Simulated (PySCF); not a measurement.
Q: Give a PBE0-D3(BJ)/def2-SVP geometry of `C#CCNCC`.

A: 
```xyz
15
C5H9N angstrom
C      3.4169    0.6398   -0.7961
C      2.3982    0.0674   -0.4800
C      1.1708   -0.6062   -0.0672
N      0.0079    0.2412   -0.2007
C     -1.2098   -0.3703    0.2779
C     -2.3878    0.5729    0.1395
H      4.3202    1.1432   -1.0864
H      1.3201   -0.9964    0.9669
H      1.0291   -1.5021   -0.6993
H      0.1722    1.1264    0.2745
H     -1.3924   -1.2803   -0.3214
H     -1.1307   -0.7196    1.3339
H     -2.2464    1.4770    0.7543
H     -2.5045    0.8929   -0.9064
H     -3.3214    0.0930    0.4678
```

Orientation and origin are arbitrary. Atoms count from 1 in this order. The C–C distances run from 1.210 Å (C1≡C2, drawn triple) to 1.515 Å (C5–C6, drawn single), a spread of 0.305 Å. N4 (secondary amine nitrogen) is pyramidal (angles 113.6°, 110.5° and 109.7°, sum 333.7°, 0.38 Å off the plane of its three neighbours). Of the pairs four or more bonds apart, H9···H11 is among the closest relative to their van der Waals radii: 2.46 Å, 103 % of the sum of Bondi's values.

Bonds between heavy atoms (Å): C1≡C2 1.210, C2–C3 1.460, C3–N4 1.445, N4–C5 1.444, C5–C6 1.515.

Method: PySCF, PBE0-D3(BJ)/def2-SVP geometry optimisation, gas phase.

Stationary, but not proved a minimum. One conformer, not necessarily the lowest (C2–C3–N4–C5 -176°, C3–N4–C5–C6 179°).

Cost: the PBE0-D3(BJ)/def2-SVP geometry optimisation behind this (15 atoms in its input) took 27 s of wall time on one thread (processor not recorded).
